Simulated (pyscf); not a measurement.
**Elimination: H₃C–GeH₃ → H₂C=GeH₂ + hydrogen (H₂)**

Gas phase, singlet surface, charge 0. Bonds broken: C1–H3, Ge2–H6. Bonds formed: H3–H6. PySCF, gas phase, ωB97X-D3(BJ)/def2-SVP geometries.

Transition state (Å):

```xyz
8

C     -1.3724    -0.9434     0.0750
Ge    -0.5310     0.6779    -0.1775
H     -0.4037    -0.6743    -1.3280
H     -2.4633    -0.9523    -0.0308
H     -0.9745    -1.5845     0.8700
H      0.1731    -0.0431    -1.8320
H      0.8588     1.0207     0.3791
H     -1.1862     1.8833    -0.8674
```

One imaginary mode, 1942i cm⁻¹; descent along it reached the two sides named.

```json
[
 {"bond": "C1–H3", "change": "breaks", "reactant side (Å)": "1.100", "saddle": "1.726", "product side": "3.0"},
 {"bond": "Ge2–H6", "change": "breaks", "reactant side (Å)": "1.539", "saddle": "1.937", "product side": "4.5"},
 {"bond": "H3–H6", "change": "forms", "reactant side (Å)": "2.9", "saddle": "0.993", "product side": "0.761"}
]
```

Electronic energies relative to the reactant's lowest minimum found (kcal/mol):

| level | barrier | reaction energy | reverse barrier |
|---|---|---|---|
| ωB97X-D3(BJ)/def2-TZVP | 103.1 | +60.8 | 42.3 |
| PBE/def2-TZVP | 93.2 | +54.3 | 39.0 |
| r²SCAN/def2-TZVP | 97.7 | +57.1 | 40.6 |
| B3LYP-D3(BJ)/def2-TZVP | 99.1 | +55.6 | 43.5 |
| PBE0-D3(BJ)/def2-TZVP | 98.7 | +59.8 | 39.0 |
| M06-2X/def2-TZVP | 99.7 | +57.4 | 42.3 |
| ωB97M-D3(BJ)/def2-TZVP | 101.3 | +58.6 | 42.7 |
| HF/def2-TZVP | 115.1 | +63.3 | 51.8 |

With ωB97M-D3(BJ)/def2-TZVP energies and thermal terms (ideal gas, 1 atm, RRHO with modes under 100 cm⁻¹ raised to 100, one conformer, R ln 2 for chiral ones without a mode under 150 cm⁻¹), in kcal/mol:

| T (K) | ΔH‡ | ΔG‡ | ΔH | ΔG |
|---|---|---|---|---|
| 298 | 96.4 | 95.8 | +53.7 | +45.2 |
| 600 | 96.5 | 95.2 | +54.6 | +36.2 |
| 900 | 96.5 | 94.5 | +54.8 | +26.9 |
| 1200 | 96.4 | 93.9 | +54.5 | +17.6 |

At the saddle there is also a short Ge–H contact that neither side keeps. The same reactants have a lower exit, to GeH₂ [singlet] + CH₄ (barrier +64.1 kcal/mol at ωB97M-D3(BJ)/def2-TZVP, against +101.3 kcal/mol here). H₂C=GeH₂ lies 16.7 kcal/mol over its isomer H₃C–GeH: [singlet] (electronic energy, ωB97M-D3(BJ)/def2-TZVP). One saddle was located; it need not be the lowest between these sides. Elements up to Kr have no core potential and no relativistic terms here.
